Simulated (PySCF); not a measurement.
Isomers of C4H8S, one GFN2-xTB conformer each. Single-point energies are computed at PBE0/pcSseg-1 (PySCF, gas phase, no added dispersion term), electronic only.

Question: Rank them by PBE0/pcSseg-1 energy, lowest first (kJ/mol).
A. `[CH3:1][S:2][CH:3]1[CH2:4][CH2:5]1` with C1–S2–C3–C4 -148°
B. `[CH3:1]/[CH:2]=[CH:3]/[S:4][CH3:5]` with C2–C3–S4–C5 0°
C. `[CH2:1]=[CH:2][S:3][CH2:4][CH3:5]` with C1–C2–S3–C4 -3°, C2–S3–C4–C5 -78°
D. 2,2-dimethylthiirane, `CC1(C)CS1`
E. `[CH3:1][CH2:2][C@H:3]1[CH2:4][S:5]1` with C1–C2–C3–C4 84° (2-ethylthiirane)
F. `[CH3:1][CH2:2][C:3]([CH3:4])=[S:5]` with C1–C2–C3–C4 -176°

Answer: D (0.0), F (7.5), E (13.6), B (35.6), C (45.5), A (60.5).

Neighbours about 10 kJ/mol apart or less (CC1(C)CS1 and CCC(C)=S; CCC(C)=S and CC[C@H]1CS1; C/C=C/SC and C=CSCC) can change places with a better method, another conformer or zero-point energy. GFN2-xTB itself gives, in the same order: 0.0, 20.2, 14.0, 59.8, 72.7, 63.1. Both levels put the same isomer lowest; measured from each level's own lowest isomer, the values differ by up to 27.2 kJ/mol (C=CSCC: 72.7 against 45.5).

Question: Which frontier levels, dipoles and rotational constants go with these structures?

Answer: 
```json
{"SMILES": "CC1(C)CS1", "HOMO (eV, PBE0/pcSseg-1)": "-6.38", "LUMO (eV)": "0.42", "dipole (D)": "2.22", "A, B, C (MHz)": "5573, 3521, 3043"}
{"SMILES": "CCC(C)=S", "HOMO (eV, PBE0/pcSseg-1)": "-6.26", "LUMO (eV)": "-1.83", "dipole (D)": "2.78", "A, B, C (MHz)": "4944, 3506, 2133"}
{"SMILES": "CC[C@H]1CS1", "HOMO (eV, PBE0/pcSseg-1)": "-6.44", "LUMO (eV)": "0.46", "dipole (D)": "2.18", "A, B, C (MHz)": "10698, 2282, 2050"}
{"SMILES": "C/C=C/SC", "HOMO (eV, PBE0/pcSseg-1)": "-5.96", "LUMO (eV)": "0.61", "dipole (D)": "1.53", "A, B, C (MHz)": "9772, 2029, 1716"}
{"SMILES": "C=CSCC", "HOMO (eV, PBE0/pcSseg-1)": "-6.22", "LUMO (eV)": "0.28", "dipole (D)": "1.35", "A, B, C (MHz)": "5528, 3151, 2259"}
{"SMILES": "CSC1CC1", "HOMO (eV, PBE0/pcSseg-1)": "-6.29", "LUMO (eV)": "1.05", "dipole (D)": "1.68", "A, B, C (MHz)": "8802, 2661, 2271"}
```

Question: As an exercise, what shares would exp(−E/RT) give at 2000 K from these electronic energies alone (no entropy, no degeneracies)?

Answer: RT = 16.629 kJ/mol: CC1(C)CS1 43.7 %, CCC(C)=S 27.9 %, CC[C@H]1CS1 19.3 %, C/C=C/SC 5.1 %, C=CSCC 2.8 %, CSC1CC1 1.2 %.

Timing: 6 timed runs behind this (PBE0/pcSseg-1 NMR shielding; inputs of 13 atoms) needed 8.7 to 12 s of wall time each (median 11 s), on one thread of Arm Neoverse V1 (where recorded). Some hosts were shared with other jobs, which can slow a run.
